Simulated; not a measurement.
**Molecular dynamics of CH₅B**

Input:

```yaml
crystal:
  periodic: [false, false, false]
  atoms:
    - { symbol: B, position_ang: [0.017165, 0.015758, -0.010331] }
    - { symbol: H, position_ang: [0.001658, -0.042684, 1.206686] }
    - { symbol: C, position_ang: [1.362007, 0.081735, -0.788084] }
    - { symbol: H, position_ang: [1.612318, -1.005504, -0.915892] }
    - { symbol: H, position_ang: [1.307974, 0.491827, -1.815407] }
    - { symbol: H, position_ang: [2.218967, 0.514074, -0.235456] }
    - { symbol: H, position_ang: [-1.045489, -0.055306, -0.602316] }
basis:
  gaussian: { orbitals: cc-pVDZ }
hamiltonian:
  xc: pbe
  dispersion: d4
md:
  timestep: 4.0
  n_steps: 40
  ensemble: nve
  temperature: 300.0
  initial_velocities: maxwell_boltzmann
  seed: 305102
```

Command:

```bash
$ dft run input.yaml --threads 1 --pin off --max-ram 2048MiB --backend cpu --events-out ev --progress --plain --runs-dir out
```

It starts from a relaxed structure.

Output, in part (step lines, the closing report, with atoms numbered from 0):

```
md step     0: t =     0.00 fs  T =   300.0 K  F+E_penalty+E_count = -1791.13715531 eV  E_kin = 0.193890 eV  conserved = -1790.94326531 eV  (22 SCF iters)
[... lines left out ...]
Total energy: -1763.13477413 eV, -64.7940078535 hartree
Atom 0 at    -1.664268     0.457038    -6.584189 Å, force     5.210065     3.763592    -8.286634 eV/Å
Atom 1 at    10.299917   -25.630577   130.987592 Å, force    -0.000000     0.000000    -0.000000 eV/Å
Atom 2 at    -2.294342     0.001897    -5.582061 Å, force    -5.210059    -3.763583     8.286635 eV/Å
Atom 3 at    72.375242   -38.586152     7.166697 Å, force    -0.000001    -0.000000    -0.000000 eV/Å
Atom 4 at     9.170127    36.055688    -5.866240 Å, force    -0.000002    -0.000004    -0.000000 eV/Å
Atom 5 at    23.941584    13.848809    13.049330 Å, force    -0.000005    -0.000004    -0.000002 eV/Å
Atom 6 at   -50.091549    10.433586   -20.076877 Å, force     0.000002    -0.000001     0.000001 eV/Å
Dipole moment:     0.915375     0.079868     1.396695 e Å
```

The steps, from the saved trajectory:

```tsv
time (fs)	T (K)	potential energy less start (eV)	conserved less start (meV/atom)
0	300	0.000	0.00
4	507	0.571	100.69
8	2007	3.131	604.89
12	7215	6.359	1546.95
16	6848	8.682	1844.86
20	22537	14.779	4164.44
24	96958	17.736	11457.98
28	98677	18.071	11664.53
32	123745	23.270	14721.79
36	123162	23.290	14670.76
40	123878	22.517	14626.54
44	124102	26.077	15155.71
48	133603	25.880	16004.85
52	130253	27.799	15969.64
56	129938	27.926	15958.70
60	130622	27.411	15948.30
64	130026	27.668	15930.08
68	129865	27.923	15951.58
72	130759	27.365	15954.42
76	129895	27.995	15964.64
80	129349	28.349	15964.85
84	129371	28.335	15964.88
88	129959	27.953	15964.46
92	130801	27.324	15952.46
96	129747	28.101	15966.17
100	130148	27.496	15916.68
104	130443	27.472	15940.41
108	129654	28.022	15946.27
112	129302	28.250	15946.35
116	129526	28.106	15946.39
120	130261	27.607	15943.08
124	130433	27.300	15915.00
128	129604	28.380	15992.72
132	130813	27.266	15945.23
136	130081	27.866	15963.37
140	129419	28.301	15964.31
144	129319	28.365	15964.22
148	129788	28.062	15964.22
152	130663	27.443	15956.63
156	130085	27.665	15934.99
160	129877	28.003	15964.03
```

The run went to its last step. The conserved energy changed by up to 16000 meV per atom, so the integration failed: the time step of 4 fs is too long for the fastest motions that this run met, and the later frames carry no physical meaning.

Parted: B1–H2 1.22 → 140.53 Å, B1–H7 1.22 → 51.25 Å, C3–H4 1.12 → 85.01 Å, C3–H5 1.11 → 37.83 Å, C3–H6 1.11 → 35.03 Å. It ends as CB + H + H + H + H + H. Pairs count as bonded within 1.25 times the sum of covalent radii (0.12 Å more for H–H).

Last frame:

```xyz
7
Properties=species:S:1:pos:R:3
B -1.664 0.457 -6.584
H 10.300 -25.631 130.988
C -2.294 0.002 -5.582
H 72.375 -38.586 7.167
H 9.170 36.056 -5.866
H 23.942 13.849 13.049
H -50.092 10.434 -20.077
```

Time of the run: 4.4 min on 1 thread of Intel(R) Xeon(R) 6975P-C (Granite Rapids) (shared host), peak memory 0.11 GiB.
